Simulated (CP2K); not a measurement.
# PM6 run of Si2H6 (disilane)

What is the energy change on altering one bond length of Si2H6 (disilane) at PM6? 

The results are computed with CP2K 2026.2.

4 further runs of the same task are left out: 2 that didn't finish, 2 set aside as unsound or not needed.

### Step 1. Starting point

Si2H6 has 8 atoms, charge 0, and is taken as a singlet. SMILES: `[SiH3][SiH3]`. The shape is that of a PBE0-D4/def2-TZVP optimisation.

Bond lengths: Si1–Si2 2.338 Å, Si1–H3 1.487 Å, Si1–H4 1.488 Å, Si1–H5 1.488 Å, Si2–H6 1.487 Å, Si2–H7 1.487 Å, Si2–H8 1.488 Å. Some angles: Si1–Si2–H6 110.3°, Si1–Si2–H7 110.3°, Si1–Si2–H8 110.3°, Si2–Si1–H3 110.3°, Si2–Si1–H4 110.3°, Si2–Si1–H5 110.3°, H6–Si2–H7 108.7°, H6–Si2–H8 108.7°, H7–Si2–H8 108.6°, H3–Si1–H4 108.7°.

### Step 2. The energy at PM6

The input, molecule.pdb:

```
HETATM    1 Si   MOL A   1      -0.340   0.490  -1.005  1.00  0.00          SI
HETATM    2 Si   MOL A   1       0.364  -0.504   0.991  1.00  0.00          SI
HETATM    3 H    MOL A   1       0.834   0.948  -1.795  1.00  0.00           H
HETATM    4 H    MOL A   1      -1.113  -0.484  -1.822  1.00  0.00           H
HETATM    5 H    MOL A   1      -1.208   1.664  -0.718  1.00  0.00           H
HETATM    6 H    MOL A   1       1.139   0.469   1.806  1.00  0.00           H
HETATM    7 H    MOL A   1       1.228  -1.680   0.704  1.00  0.00           H
HETATM    8 H    MOL A   1      -0.811  -0.959   1.783  1.00  0.00           H
END
```

The input, molecule.inp:

```
&GLOBAL
  PROJECT molecule
  RUN_TYPE ENERGY
  PRINT_LEVEL MEDIUM
&END

&FORCE_EVAL
  METHOD QS
  &DFT
    CHARGE 0
    MULTIPLICITY 1
    &QS
      METHOD PM6
      EPS_DEFAULT 1.0E-10
      &SE
        &COULOMB
          CUTOFF [angstrom] 50
          RC_RANGE [angstrom] 0
        &END
        &EXCHANGE
          CUTOFF [angstrom] 50
          RC_RANGE [angstrom] 0
        &END
      &END
    &END
    &POISSON
      PERIODIC NONE
      POISSON_SOLVER ANALYTIC
    &END
    &SCF
      SCF_GUESS ATOMIC
      EPS_SCF 1.0E-07
      MAX_SCF 150
      ADDED_MOS 4
      &DIAGONALIZATION
        ALGORITHM STANDARD
      &END
      &MIXING
        METHOD DIRECT_P_MIXING
        ALPHA 0.4
      &END
    &END
    &PRINT
      &MOMENTS
        PERIODIC F
        REFERENCE COM
        MAX_MOMENT 1
      &END
      &MO ON
        ENERGIES T
        OCCUPATION_NUMBERS T
        NDIGITS 6
        &EACH
          QS_SCF 0
        &END
        ADD_LAST NUMERIC
      &END
      &HIRSHFELD OFF
      &END
    &END
  &END
  &SUBSYS
    &CELL
      ABC [angstrom] 18.4 19.3 19.6
      PERIODIC NONE
    &END
    &TOPOLOGY
      COORD_FILE_NAME molecule.pdb
      COORD_FILE_FORMAT PDB
      CONN_FILE_FORMAT OFF
      &CENTER_COORDINATES
      &END
    &END
  &END
&END
```

Run with:

```sh
$ OMP_NUM_THREADS=1 cp2k.psmp -i molecule.inp -o molecule.out
```

Log:

```text
CP2K| version string:                                       CP2K version 2026.2
[...]
 GLOBAL| Method name                                                        CP2K
[...]
 GLOBAL| Run type                                                         ENERGY
[...]
                             - Atoms:                                          8
[...]
                             - Spherical basis functions:                     24
[...]
 Number of electrons:                                                         14
[...]
     1 P_Mix/Diag. 0.40E+00    0.0     0.66327517        -5.1211337150 -5.12E+00
[...]
    16 DIIS/Diag.  0.16E-07    0.0     0.00000005        -8.3226701223  0.00E+00
  *** SCF run converged in    16 steps ***
  Core-core repulsion energy [eV]:                            386.30011649159422
  Core Hamiltonian energy [eV]:                              -308.07266277728741
  Two-electron integral energy [eV]:                         -609.39765024940198
  Electronic energy [eV]:                                    -612.77148790198839
  Total energy [eV]:                                         -226.47137141039420
  Atomic reference energy [eV]:                               227.29489105265333
  Heat of formation [kcal/mol]:                                18.99081560546387
[...]
 SE_DIPOLE| Moment [Debye]         -0.00157753       0.00037305      -0.00099879
 SE_DIPOLE| Derivative [a.u.]       0.00000000       0.00000000       0.00000000
 ENERGY| Total FORCE_EVAL ( QS ) energy [hartree]             -8.322670122336623
[...]
```

It took 0.28 s on 1 thread of Arm Neoverse V1, shared host.

### Step 3. The distorted shape, same level

The input, molecule.pdb:

```
HETATM    1 Si   MOL A   1      -0.080   0.138  -1.091  1.00  0.00          SI
HETATM    2 Si   MOL A   1       0.624  -0.857   0.905  1.00  0.00          SI
HETATM    3 H    MOL A   1       1.094   0.596  -1.881  1.00  0.00           H
HETATM    4 H    MOL A   1      -0.853  -0.836  -1.908  1.00  0.00           H
HETATM    5 H    MOL A   1      -1.208   1.664  -0.718  1.00  0.00           H
HETATM    6 H    MOL A   1       1.399   0.116   1.720  1.00  0.00           H
HETATM    7 H    MOL A   1       1.488  -2.033   0.618  1.00  0.00           H
HETATM    8 H    MOL A   1      -0.551  -1.311   1.696  1.00  0.00           H
END
```

The input, molecule.inp:

```
&GLOBAL
  PROJECT_NAME molecule
  RUN_TYPE ENERGY
  PRINT_LEVEL MEDIUM
&END GLOBAL

&FORCE_EVAL
  METHOD QS
  &DFT
    &QS
      METHOD PM6
      EPS_DEFAULT 1.0E-10
      &SE
        &COULOMB
          CUTOFF [angstrom] 50
          RC_RANGE [angstrom] 0
        &END COULOMB
        &EXCHANGE
          CUTOFF [angstrom] 50
          RC_RANGE [angstrom] 0
        &END EXCHANGE
      &END SE
    &END QS
    &POISSON
      PERIODIC NONE
      POISSON_SOLVER ANALYTIC
    &END POISSON
    &SCF
      SCF_GUESS ATOMIC
      EPS_SCF 1.0E-07
      MAX_SCF 150
      ADDED_MOS 4
      &DIAGONALIZATION
        ALGORITHM STANDARD
      &END DIAGONALIZATION
      &MIXING
        METHOD DIRECT_P_MIXING
        ALPHA 0.4
      &END MIXING
    &END SCF
    &PRINT
      &MOMENTS
        PERIODIC F
        REFERENCE COM
        MAX_MOMENT 1
      &END MOMENTS
      &MO ON
        ENERGIES T
        OCCUPATION_NUMBERS T
        NDIGITS 6
        &EACH
          QS_SCF 0
        &END EACH
        ADD_LAST NUMERIC
      &END MO
      &HIRSHFELD OFF
      &END HIRSHFELD
    &END PRINT
  &END DFT
  &SUBSYS
    &CELL
      ABC 18.7 19.7 19.6
      PERIODIC NONE
    &END CELL
    &TOPOLOGY
      COORD_FILE_NAME molecule.pdb
      COORD_FILE_FORMAT PDB
      CONN_FILE_FORMAT OFF
      &CENTER_COORDINATES
      &END CENTER_COORDINATES
    &END TOPOLOGY
  &END SUBSYS
&END FORCE_EVAL
```

Run with:

```sh
$ OMP_NUM_THREADS=1 cp2k.psmp -i molecule.inp -o molecule.out
```

Log:

```text
CP2K| version string:                                       CP2K version 2026.2
[...]
 GLOBAL| Method name                                                        CP2K
[...]
 GLOBAL| Run type                                                         ENERGY
[...]
                             - Atoms:                                          8
[...]
                             - Spherical basis functions:                     24
[...]
 Number of electrons:                                                         14
[...]
     1 P_Mix/Diag. 0.40E+00    0.0     0.68579031        -5.1944149963 -5.19E+00
[...]
    16 DIIS/Diag.  0.50E-07    0.0     0.00000009        -8.2844522683 -1.30E-12
  *** SCF run converged in    16 steps ***
  Core-core repulsion energy [eV]:                            378.50619609594008
  Core Hamiltonian energy [eV]:                              -306.14075361520099
  Two-electron integral energy [eV]:                         -595.59370638999769
  Electronic energy [eV]:                                    -603.93760681019978
  Total energy [eV]:                                         -225.43141071425973
  Atomic reference energy [eV]:                               227.29489105265333
  Heat of formation [kcal/mol]:                                42.97288088206250
[...]
 SE_DIPOLE| Moment [Debye]          0.06861141      -0.09088685      -0.16936661
 SE_DIPOLE| Derivative [a.u.]       0.00000000       0.00000000       0.00000000
 ENERGY| Total FORCE_EVAL ( QS ) energy [hartree]             -8.284452268308449
[...]
```

It took 0.28 s on 1 thread of Arm Neoverse V1, shared host.

### Step 4. What came out

Level: PM6.

| quantity | value |
| --- | --- |
| first shape: total energy | -8.32267 Eh |
| first shape: dipole moment | 0.00 D |
| first shape: HOMO energy | -9.09 eV |
| first shape: LUMO energy | -0.32 eV |
| first shape: HOMO–LUMO gap | 8.77 eV |
| first shape: heat of formation | 19.0 kcal/mol |
| distorted shape: total energy | -8.28445 Eh |
| distorted shape: dipole moment | 0.20 D |
| distorted shape: HOMO energy | -9.08 eV |
| distorted shape: LUMO energy | -0.49 eV |
| distorted shape: HOMO–LUMO gap | 8.60 eV |
| distorted shape: heat of formation | 43.0 kcal/mol |
| energy change with the Si1–H5 bond stretched from 1.488 to 1.934 Å | 1.040 eV |

With the Si1–H5 bond stretched from 1.488 to 1.934 Å the energy rises by 1.04 eV (24 kcal/mol). The first shape isn't relaxed at this level, so the change isn't measured from a minimum.
